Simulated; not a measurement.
The gradient vanishes at this geometry of hydrogen isocyanide.

```xyz
3

C      1.1085     0.2454     0.0408
N     -0.0644    -0.0143    -0.0024
H     -1.0442    -0.2312    -0.0385
```
Charge 0, spin multiplicity 1.

**Question.** Is this stationary point a minimum or a saddle point for frozen-core full CI/6-31G, restricted? Give the evidence from the Hessian.

**Answer.** Minimum. Modes (cm⁻¹): 495, 495, 1953, 3780. Another start of this set ends 18.2 kcal/mol lower at this level (C#N; C∞v). Full CI is exact only within this basis and frozen core, and gives the lowest state of the symmetry of its starting determinant.
